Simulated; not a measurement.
Input (r2SCAN/def2-TZVPD):

Input:
```yaml
crystal:
  periodic: [false, false, false]
  atoms:
    - {symbol: C, position_ang: [0.00338377, 0.10886783, 0.55856994]}
    - {symbol: C, position_ang: [-0.00493192, 1.40362732, -0.22443988]}
    - {symbol: C, position_ang: [0.00154860, -1.23332597, -0.22868881]}
    - {symbol: H, position_ang: [-0.86721713, 0.06866735, 1.23737251]}
    - {symbol: H, position_ang: [0.88297494, 0.07298702, 1.22592807]}
    - {symbol: H, position_ang: [0.00802955, -2.13036317, 0.42385519]}
    - {symbol: H, position_ang: [0.88047196, 1.44474346, -0.88717900]}
    - {symbol: H, position_ang: [-0.89911906, 1.44035123, -0.87554232]}
    - {symbol: H, position_ang: [-0.88326491, -1.28787415, -0.87278214]}
    - {symbol: H, position_ang: [0.87812193, -1.28352684, -0.88429978]}
basis:
  gaussian:
    orbitals: def2-TZVPD
hamiltonian:
  xc: {name: r2SCAN}
total_charge: -1
output: {forces: true}
```

End of the output:

```
mean field -3222.43164374 eV, -118.4221786649 hartree, gradient 5.2e-5 eV, S^2 0.000000; 0 other end points of the search recorded, 0 dependent functions left out
the calculation of the forces begins
reference -3222.43165958 eV, -118.4221792470 hartree; 13, 13 occupied and 161, 161 virtual orbitals, 879 factors
Total energy: -3222.43165958 eV, -118.4221792470 hartree
Atom 0 at     0.003384     0.108868     0.558570 Å, force     0.000195     0.021049     0.037761 eV/Å
Atom 1 at    -0.004932     1.403627    -0.224440 Å, force     0.000312    -0.237996    -0.042144 eV/Å
Atom 2 at     0.001549    -1.233326    -0.228689 Å, force    -0.000474     0.140423    -0.019533 eV/Å
Atom 3 at    -0.867217     0.068667     1.237373 Å, force    -0.021616     0.007629     0.010577 eV/Å
Atom 4 at     0.882975     0.072987     1.225928 Å, force     0.021715     0.007736     0.010294 eV/Å
Atom 5 at     0.008030    -2.130363     0.423855 Å, force     0.000299    -0.009668     0.042151 eV/Å
Atom 6 at     0.880472     1.444743    -0.887179 Å, force     0.008170     0.041423     0.009920 eV/Å
Atom 7 at    -0.899119     1.440351    -0.875542 Å, force    -0.008244     0.041382     0.010028 eV/Å
Atom 8 at    -0.883265    -1.287874    -0.872782 Å, force    -0.028306    -0.006058    -0.029343 eV/Å
Atom 9 at     0.878122    -1.283527    -0.884300 Å, force     0.027949    -0.005919    -0.029711 eV/Å
Dipole moment:     0.002717    -0.960831     0.052918 e Å
```
